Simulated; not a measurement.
Compare A (`C/C(Cl)=C\O`) with its isomer B (`C=C(Cl)OC`).

Program: an electronic-structure code. Geometries: PBE0-D4/def2-TZVP. ΔE: electronic, gas phase. CCSD(T)/CBS is the MP2 limit (def2-TZVPP, def2-QZVPP) plus CCSD(T) − MP2 in def2-TZVPP, frozen cores. DFT in def2-TZVPP. B3LYP here is the variant with VWN-RPA as its local correlation; programs differ in this. One conformer a species, not always the lowest.

A:

```xyz
10

C     0.8063    0.7919    0.4638
C    -0.5035    0.3840   -0.1079
Cl   -1.6557    1.6718   -0.2723
C    -0.8737   -0.8335   -0.4969
O    -0.1236   -1.9572   -0.4497
H     0.6788    1.2235    1.4600
H     1.4984   -0.0499    0.5562
H     1.2877    1.5466   -0.1639
H    -1.8595   -1.0208   -0.9024
H     0.7447   -1.7565   -0.0869
```

B:

```xyz
10

C     1.700    0.707   -0.407
C     0.767   -0.140   -0.002
Cl    0.882   -1.843   -0.367
O    -0.267    0.218    0.765
C    -1.561   -0.195    0.350
H     1.592    1.758   -0.174
H     2.572    0.361   -0.940
H    -2.256    0.240    1.065
H    -1.649   -1.283    0.364
H    -1.780    0.178   -0.655
```

(1) Which is lower in electronic energy at CCSD(T)/CBS, and by how much? (Best estimate.)

(2) Give E(B) − E(A) in kcal/mol with PBE0-D4, ωB97M-V, CCSD(T)/def2-TZVPP, HF/def2-TZVPP, B3LYP-D4, PBE-D4, B2PLYP. (Best estimate.)

Largest T1 diagnostic: 0.011.

Results:

(1) The calculation gave: A, by 11.8 kcal/mol.

(2) The program gave: PBE0-D4 12.0, ωB97M-V 11.0, CCSD(T)/def2-TZVPP 11.2, HF/def2-TZVPP 9.5, B3LYP-D4 10.2, PBE-D4 11.4, B2PLYP 10.7. None reverses the order clearly.

In def2-TZVPP, CCSD(T) changes the Hartree–Fock value by +1.6 kcal/mol (the triples alone add −0.1 kcal/mol) and MP2 changes it by +2.5 kcal/mol.

Wall times of runs on species here (10 atoms): PBE-D4/def2-TZVPP single point (2 runs), 1.9 to 2.3 s each; B3LYP-D4/def2-TZVPP single point (2 runs), 3.3 to 4 s each; B97M-V/def2-TZVPP single point, 6 s; MP2/def2-QZVPP single point (2 runs), 16 to 19 s each; PBE0-D4/def2-TZVP relaxation (2 runs), 18 to 26 s each; PBE0-D4/def2-TZVP vibrational analysis, 2 min. They ran on 4 threads of Arm Neoverse V2 or Intel Xeon Platinum 8259CL. The hosts were shared with other jobs. The program was a development build.
